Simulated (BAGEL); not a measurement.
**CH5AlS (AlH2(SMe)) at HF/3-21G (density fitting with qzvpp-jkfit)**

Aim: the energy change on altering one bond length of CH5AlS (AlH2(SMe)) at HF/3-21G (density fitting with qzvpp-jkfit), from 2 runs. 

The calculation is run with BAGEL 1.2.2.

## (1) The system as given

The species is CH5AlS (8 atoms), meant as a singlet with charge 0. As SMILES, `[H][Al]([H])[S]C`. Geometry: a GFN2-xTB relaxation, a rough one for these elements and not checked as a minimum. This is one conformer, not always the lowest.

Bond lengths: Al1–S4 2.187 Å, S4–C5 1.850 Å, Al1–H2 1.539 Å, Al1–H3 1.538 Å, C5–H6 1.085 Å, C5–H7 1.085 Å, C5–H8 1.085 Å. Angles: Al1–S4–C5 103.0°, H2–Al1–S4 120.8°, H3–Al1–S4 120.9°, S4–C5–H6 110.4°, S4–C5–H7 105.8°, S4–C5–H8 110.1°, H2–Al1–H3 118.3°, H6–C5–H7 109.9°, H6–C5–H8 110.6°, H7–C5–H8 109.9°.

## (2) A single-point energy at HF/3-21G (density fitting with qzvpp-jkfit)

Contents of input.json:

```json
{ "bagel" : [

{
  "title" : "molecule",
  "basis" : "3-21g",
  "df_basis" : "qzvpp-jkfit",
  "angstrom" : "true",
  "geometry" : [
    { "atom" : "Al", "xyz" : [    0.658690,    1.222840,   -1.063900 ] },
    { "atom" : "H", "xyz" : [    2.196830,    1.209960,   -1.025640 ] },
    { "atom" : "H", "xyz" : [   -0.057820,    2.582300,   -1.130220 ] },
    { "atom" : "S", "xyz" : [   -0.477270,   -0.645380,   -1.004360 ] },
    { "atom" : "C", "xyz" : [   -0.560570,   -1.025390,    0.803810 ] },
    { "atom" : "H", "xyz" : [    0.438490,   -1.084330,    1.223620 ] },
    { "atom" : "H", "xyz" : [   -1.051480,   -1.989960,    0.880350 ] },
    { "atom" : "H", "xyz" : [   -1.146870,   -0.270040,    1.316340 ] }
  ]
},
{
  "title" : "hf"
},
{
  "title" : "print",
  "file" : "orbitals.molden",
  "orbitals" : "true"
}

]}
```

Launch:

```sh
$ BAGEL_NUM_THREADS=1 BAGEL input.json > input.out
```

Output:

```text
* using 1 threads per process

  ===============================================================
  ===============================================================

  *** Geometry ***

  { "atom" : "Al", "xyz" : [      1.244744,      2.310833,     -2.010480 ] },
  { "atom" : "H", "xyz" : [      4.151407,      2.286493,     -1.938179 ] },
  { "atom" : "H", "xyz" : [     -0.109264,      4.879840,     -2.135806 ] },
  { "atom" : "S", "xyz" : [     -0.901910,     -1.219591,     -1.897965 ] },
  { "atom" : "C", "xyz" : [     -1.059324,     -1.937706,      1.518981 ] },
  { "atom" : "H", "xyz" : [      0.828626,     -2.049087,      2.312307 ] },
  { "atom" : "H", "xyz" : [     -1.987009,     -3.760479,      1.663620 ] },
  { "atom" : "H", "xyz" : [     -2.167270,     -0.510302,      2.487522 ] },

  Number of auxiliary basis functions:      421

  Since a DF basis is specified, we compute 2- and 3-index integrals:
    o Being stored without compression. Storage requirement is 0.007 GB

  Number of basis functions:       45
  Number of electrons      :       40

    * METHOD: MOLECULE                             0.12

  *** RHF ***

  === Nuclear Repulsion ===
   133.4464279885

      * DIIS with orbital gradients will be used.

  === RHF iteration (3-21g) ===
      0       -676.67354220          0.01100597           0.02
      1       -676.70739355          0.00266599           0.02
      2       -676.70998632          0.00087755           0.02
      3       -676.71029377          0.00009948           0.02
      4       -676.71030055          0.00002420           0.02
      5       -676.71030087          0.00000926           0.02
      6       -676.71030091          0.00000310           0.02
      7       -676.71030092          0.00000046           0.02
      8       -676.71030092          0.00000015           0.02
      9       -676.71030092          0.00000004           0.02
     10       -676.71030092          0.00000002           0.02
     11       -676.71030092          0.00000000           0.02
    * SCF iteration converged.

    * Permanent dipole moment:
           (   -0.303407,    -0.395996,    -0.692381) a.u.

    * METHOD: HF                                   0.35

    * METHOD: PRINT                                0.01

  ===============================================================
```

Run time: 0.6 s. Hardware: 1 thread of Arm Neoverse V1, shared host.

## (3) The distorted shape

Contents of hf.json:

```json
{ "bagel" : [

{
  "title" : "molecule",
  "basis" : "3-21g",
  "df_basis" : "qzvpp-jkfit",
  "angstrom" : true,
  "geometry" : [
    { "atom" : "Al", "xyz" : [       0.725331,       1.526851,      -2.510451 ] },
    { "atom" : "H", "xyz" : [       2.263471,       1.513971,      -2.472191 ] },
    { "atom" : "H", "xyz" : [       0.008821,       2.886311,      -2.576771 ] },
    { "atom" : "S", "xyz" : [      -0.410629,      -0.341369,      -2.450911 ] },
    { "atom" : "C", "xyz" : [      -0.560570,      -1.025390,       0.803810 ] },
    { "atom" : "H", "xyz" : [       0.438490,      -1.084330,       1.223620 ] },
    { "atom" : "H", "xyz" : [      -1.051480,      -1.989960,       0.880350 ] },
    { "atom" : "H", "xyz" : [      -1.146870,      -0.270040,       1.316340 ] }
  ]
},

{ "title" : "hf" },

{ "title" : "print", "file" : "orbitals.molden", "orbitals" : true }

]}
```

Launch:

```sh
$ BAGEL_NUM_THREADS=1 BAGEL hf.json > hf.out
```

Output:

```text
* using 1 threads per process

  ===============================================================
  ===============================================================

  *** Geometry ***

  { "atom" : "Al", "xyz" : [      1.370677,      2.885330,     -4.744065 ] },
  { "atom" : "H", "xyz" : [      4.277340,      2.860991,     -4.671764 ] },
  { "atom" : "H", "xyz" : [      0.016669,      5.454337,     -4.869391 ] },
  { "atom" : "S", "xyz" : [     -0.775976,     -0.645094,     -4.631551 ] },
  { "atom" : "C", "xyz" : [     -1.059324,     -1.937706,      1.518981 ] },
  { "atom" : "H", "xyz" : [      0.828626,     -2.049087,      2.312307 ] },
  { "atom" : "H", "xyz" : [     -1.987009,     -3.760479,      1.663620 ] },
  { "atom" : "H", "xyz" : [     -2.167270,     -0.510302,      2.487522 ] },

  Number of auxiliary basis functions:      421

  Since a DF basis is specified, we compute 2- and 3-index integrals:
    o Being stored without compression. Storage requirement is 0.007 GB

  Number of basis functions:       45
  Number of electrons      :       40

    * METHOD: MOLECULE                             0.12

  *** RHF ***

  === Nuclear Repulsion ===
   111.8253340894

      * DIIS with orbital gradients will be used.

  === RHF iteration (3-21g) ===
      0       -676.44774960          0.01675818           0.02
      1       -676.46120456          0.02084336           0.02
      2       -676.55790973          0.00202949           0.02
      3       -676.55979323          0.00076582           0.02
      4       -676.56006160          0.00021722           0.02
      5       -676.56009857          0.00008353           0.02
      6       -676.56010239          0.00001834           0.02
      7       -676.56010257          0.00000389           0.02
      8       -676.56010258          0.00000186           0.02
      9       -676.56010259          0.00000117           0.02
     10       -676.56010259          0.00000073           0.02
     11       -676.56010259          0.00000022           0.02
     12       -676.56010259          0.00000011           0.02
     13       -676.56010259          0.00000004           0.02
     14       -676.56010259          0.00000002           0.02
     15       -676.56010259          0.00000001           0.02
    * SCF iteration converged.

    * Permanent dipole moment:
           (   -0.053644,     0.216675,    -2.295093) a.u.

    * METHOD: HF                                   0.43

    * METHOD: PRINT                                0.01

  ===============================================================
```

Run time: 0.68 s. Hardware: 1 thread of Arm Neoverse V1, shared host.

## (4) What came out

At HF/3-21G (density fitting with qzvpp-jkfit):

| quantity | value |
| --- | --- |
| first shape: total energy | -676.71030 Eh |
| first shape: dipole moment | 2.17 D |
| first shape: HOMO energy | -9.43 eV |
| first shape: LUMO energy | 0.73 eV |
| first shape: HOMO–LUMO gap | 10.16 eV |
| distorted shape: total energy | -676.56010 Eh |
| distorted shape: dipole moment | 5.86 D |
| distorted shape: HOMO energy | -8.59 eV |
| distorted shape: LUMO energy | -1.66 eV |
| distorted shape: HOMO–LUMO gap | 6.93 eV |
| energy change with the S4–C5 bond stretched from 1.850 to 3.329 Å | 4.087 eV |

In words: One bond (distorted shape) is far stretched, which a spin-restricted single reference describes badly; a broken-symmetry solution may lie lower. With the S4–C5 bond stretched from 1.850 to 3.329 Å the energy rises by 4.09 eV (394 kJ/mol). The first shape isn't relaxed at this level, so the change isn't measured from a minimum. A restricted reference can't describe the breaking bond well at this length.
